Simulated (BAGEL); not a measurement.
**C3H4F2 (SMILES C=C(F)CF) at B3LYP/6-31G(d) (density fitting with qzvpp-jkfit, spherical functions)**

Aim: the energy change on altering one bond length of C3H4F2 at B3LYP/6-31G* (density fitting with qzvpp-jkfit, spherical functions), from 2 runs. 

The calculation is run with BAGEL 1.2.2.

1 further run of the same task is left out (set aside as unsound or not needed).

### Step 1. The structure to begin with

C3H4F2: 9 atoms, total charge 0, spin state singlet. As SMILES, `C=C(F)CF`. The shape is that of a PBE0-D4/def2-TZVP optimisation. This is one conformer, not always the lowest.

Bond lengths: C1–C2 1.316 Å, C2–F3 1.343 Å, C2–C4 1.490 Å, C4–F5 1.370 Å, C1–H6 1.080 Å, C1–H7 1.081 Å, C4–H8 1.096 Å, C4–H9 1.096 Å. Some angles: C1–C2–F3 121.8°, C1–C2–C4 128.2°, F3–C2–C4 109.9°, C2–C4–F5 110.9°, C2–C1–H6 119.3°, C2–C1–H7 120.9°, C2–C4–H8 109.8°, C2–C4–H9 109.8°, F5–C4–H8 108.9°, F5–C4–H9 108.9°.

### Step 2. The energy at B3LYP/6-31G(d) (density fitting with qzvpp-jkfit, spherical functions)

Contents of job.json:

```json
{ "bagel" : [

{
  "title" : "molecule",
  "basis" : "6-31gs.json",
  "df_basis" : "qzvpp-jkfit",
  "angstrom" : true,
  "geometry" : [
    { "atom" : "C", "xyz" : [    0.813600,   -0.432900,   -1.077000 ] },
    { "atom" : "C", "xyz" : [    0.485500,   -0.132100,    0.161600 ] },
    { "atom" : "F", "xyz" : [    1.358900,   -0.252800,    1.174700 ] },
    { "atom" : "C", "xyz" : [   -0.821200,    0.368400,    0.674100 ] },
    { "atom" : "F", "xyz" : [   -1.728300,    0.498300,   -0.344600 ] },
    { "atom" : "H", "xyz" : [    0.078300,   -0.320200,   -1.860100 ] },
    { "atom" : "H", "xyz" : [    1.805500,   -0.789500,   -1.318200 ] },
    { "atom" : "H", "xyz" : [   -1.220400,   -0.329400,    1.418700 ] },
    { "atom" : "H", "xyz" : [   -0.683300,    1.343900,    1.153800 ] }
  ]
},
{
  "title" : "ks",
  "xc_func" : "b3lyp"
},
{
  "title" : "print",
  "file" : "orbitals.molden",
  "orbitals" : true
}

]}
```

The basis set 6-31G* is read from a file made from the Basis Set Exchange's data (not shown).

On the command line:

```console
BAGEL_NUM_THREADS=1 BAGEL job.json > job.out
```

Log:

```text
* using 1 threads per process

  ===============================================================
  ===============================================================

  *** Geometry ***

  { "atom" : "C", "xyz" : [      1.537481,     -0.818062,     -2.035235 ] },
  { "atom" : "C", "xyz" : [      0.917462,     -0.249633,      0.305380 ] },
  { "atom" : "F", "xyz" : [      2.567949,     -0.477723,      2.219861 ] },
  { "atom" : "C", "xyz" : [     -1.551843,      0.696175,      1.273864 ] },
  { "atom" : "F", "xyz" : [     -3.266014,      0.941651,     -0.651200 ] },
  { "atom" : "H", "xyz" : [      0.147966,     -0.605090,     -3.515080 ] },
  { "atom" : "H", "xyz" : [      3.411901,     -1.491939,     -2.491037 ] },
  { "atom" : "H", "xyz" : [     -2.306222,     -0.622476,      2.680954 ] },
  { "atom" : "H", "xyz" : [     -1.291250,      2.539603,      2.180366 ] },

  Number of auxiliary basis functions:      451

  Since a DF basis is specified, we compute 2- and 3-index integrals:
    o Being stored without compression. Storage requirement is 0.022 GB

  Number of basis functions:       78
  Number of electrons      :       40

    * METHOD: MOLECULE                             0.17

  *** Kohn-Sham DFT ***

    * Removing 16939 points whose weight is below 1.00e-10
    * Grid points: 117215

  === Nuclear Repulsion ===
   173.7185306367

       - DIIS with orbital gradients will be used.

  === KS iteration (b3lyp / 6-31gs.json) ===
      0       -281.50090705          0.14629423           0.29
      1       -227.08499055          0.18216268           0.26
      2       -282.37416137          0.16433459           0.27
      3       -306.40472323          0.09405674           0.28
      4       -313.27457728          0.06523394           0.27
      5       -315.80306123          0.03639825           0.27
      6       -316.22579296          0.01692378           0.27
      7       -316.33077839          0.00849930           0.27
      8       -316.35593747          0.00335071           0.27
      9       -316.36062016          0.00062560           0.27
     10       -316.36077421          0.00019850           0.27
     11       -316.36078675          0.00006640           0.27
     12       -316.36078854          0.00001465           0.27
     13       -316.36078857          0.00001164           0.27
     14       -316.36078862          0.00000366           0.27
     15       -316.36078862          0.00000130           0.27
     16       -316.36078862          0.00000048           0.27
     17       -316.36078862          0.00000023           0.27
     18       -316.36078862          0.00000012           0.27
     19       -316.36078862          0.00000005           0.27
     20       -316.36078862          0.00000001           0.27
     21       -316.36078862          0.00000000           0.27
    * SCF iteration converged.

    * Permanent dipole moment:
           (    0.000960,    -0.025418,    -0.156825) a.u.

    * METHOD: KS                                   6.48

    * METHOD: PRINT                                0.01

  ===============================================================
```

It took 6.9 s on 1 thread of Arm Neoverse V2, shared host; peak memory 0.43 GiB.

### Step 3. The distorted shape at the same level

Contents of input.json:

```json
{ "bagel" : [

{
  "title" : "molecule",
  "basis" : "6-31gs.json",
  "df_basis" : "qzvpp-jkfit",
  "angstrom" : true,
  "geometry" : [
    { "atom" : "C", "xyz" : [   -0.234482,   -0.288060,   -2.292722 ] },
    { "atom" : "C", "xyz" : [   -0.562582,    0.012740,   -1.054122 ] },
    { "atom" : "F", "xyz" : [    1.358900,   -0.252800,    1.174700 ] },
    { "atom" : "C", "xyz" : [   -1.869282,    0.513240,   -0.541622 ] },
    { "atom" : "F", "xyz" : [   -2.776382,    0.643140,   -1.560322 ] },
    { "atom" : "H", "xyz" : [   -0.969782,   -0.175360,   -3.075822 ] },
    { "atom" : "H", "xyz" : [    0.757418,   -0.644660,   -2.533922 ] },
    { "atom" : "H", "xyz" : [   -2.268482,   -0.184560,    0.202978 ] },
    { "atom" : "H", "xyz" : [   -1.731382,    1.488740,   -0.061922 ] }
  ]
},
{
  "title" : "ks",
  "xc_func" : "b3lyp"
},
{
  "title" : "print",
  "file" : "orbitals.molden",
  "orbitals" : true
}

]}
```

The basis set 6-31G* is read from a file made from the Basis Set Exchange's data (not shown).

On the command line:

```console
BAGEL_NUM_THREADS=1 BAGEL input.json > input.out
```

Log:

```text
* using 1 threads per process

  ===============================================================
  ===============================================================

  *** Geometry ***

  { "atom" : "C", "xyz" : [     -0.443107,     -0.544355,     -4.332617 ] },
  { "atom" : "C", "xyz" : [     -1.063126,      0.024075,     -1.992002 ] },
  { "atom" : "F", "xyz" : [      2.567949,     -0.477723,      2.219861 ] },
  { "atom" : "C", "xyz" : [     -3.532431,      0.969883,     -1.023517 ] },
  { "atom" : "F", "xyz" : [     -5.246602,      1.215358,     -2.948581 ] },
  { "atom" : "H", "xyz" : [     -1.832622,     -0.331382,     -5.812461 ] },
  { "atom" : "H", "xyz" : [      1.431313,     -1.218231,     -4.788419 ] },
  { "atom" : "H", "xyz" : [     -4.286810,     -0.348768,      0.383573 ] },
  { "atom" : "H", "xyz" : [     -3.271838,      2.813311,     -0.117016 ] },

  Number of auxiliary basis functions:      451

  Since a DF basis is specified, we compute 2- and 3-index integrals:
    o Being stored without compression. Storage requirement is 0.022 GB

  Number of basis functions:       78
  Number of electrons      :       40

    * METHOD: MOLECULE                             0.17

  *** Kohn-Sham DFT ***

    * Removing 15299 points whose weight is below 1.00e-10
    * Grid points: 118855

  === Nuclear Repulsion ===
   146.8008560052

       - DIIS with orbital gradients will be used.

  === KS iteration (b3lyp / 6-31gs.json) ===
      0       -283.61862406          0.14828573           0.29
      1       -217.64170002          0.24367855           0.28
      2       -266.05725079          0.16395447           0.27
      3       -274.54461218          0.20591728           0.27
      4       -314.89187563          0.05010737           0.28
      5       -306.50511056          0.10898657           0.28
      6       -310.38701801          0.04927333           0.28
      7       -314.25510631          0.05796549           0.27
      8       -315.41782393          0.03175463           0.27
      9       -315.85837918          0.01750751           0.27
     10       -315.89342479          0.01636325           0.27
     11       -316.00503780          0.01114884           0.28
     12       -310.32014333          0.04917135           0.27
     13       -315.84201980          0.02230201           0.27
     14       -316.08498679          0.00911711           0.27
     15       -316.12708293          0.00472415           0.27
     16       -316.14002856          0.00251818           0.27
     17       -316.14102072          0.00189084           0.27
     18       -316.14120298          0.00191431           0.27
     19       -316.14058312          0.00216977           0.27
     20       -316.14240775          0.00127565           0.27
     21       -316.14319056          0.00046538           0.27
     22       -316.14337473          0.00005580           0.27
     23       -316.14339140          0.00003721           0.27
     24       -316.14339729          0.00002305           0.28
     25       -316.14340050          0.00000829           0.27
     26       -316.14340048          0.00000831           0.27
     27       -316.14340043          0.00001337           0.27
     28       -316.14340052          0.00000377           0.27
     29       -316.14340053          0.00000095           0.27
     30       -316.14340054          0.00000046           0.28
     31       -316.14340054          0.00000024           0.27
     32       -316.14340054          0.00000020           0.27
     33       -316.14340054          0.00000006           0.27
     34       -316.14340054          0.00000011           0.28
     35       -316.14340054          0.00000012           0.28
     36       -316.14340054          0.00000001           0.27
    * SCF iteration converged.

    * Permanent dipole moment:
           (    1.225528,    -0.164084,     1.456866) a.u.

    * METHOD: KS                                  10.72

    * METHOD: PRINT                                0.01

  ===============================================================
```

It took 11 s on 1 thread of Arm Neoverse V2, shared host; peak memory 0.43 GiB.

### Step 4. Results

Level: B3LYP/6-31G* (density fitting with qzvpp-jkfit, spherical functions).

| quantity | value |
| --- | --- |
| first shape: total energy | -316.36079 Eh |
| first shape: dipole moment | 0.40 D |
| first shape: HOMO energy | -7.05 eV |
| first shape: LUMO energy | 0.59 eV |
| first shape: HOMO–LUMO gap | 7.64 eV |
| distorted shape: total energy | -316.14340 Eh |
| distorted shape: dipole moment | 4.86 D |
| distorted shape: HOMO energy | -7.49 eV |
| distorted shape: LUMO energy | -5.39 eV |
| distorted shape: HOMO–LUMO gap | 2.10 eV |
| energy change with the C2–F3 bond stretched from 1.343 to 2.955 Å | 5.915 eV |

One bond (distorted shape) is far stretched, which a spin-restricted single reference describes badly; a broken-symmetry solution may lie lower. With the C2–F3 bond stretched from 1.343 to 2.955 Å the energy rises by 5.92 eV (571 kJ/mol). The first shape isn't relaxed at this level, so the change isn't measured from a minimum. A restricted reference can't describe the breaking bond well at this length.
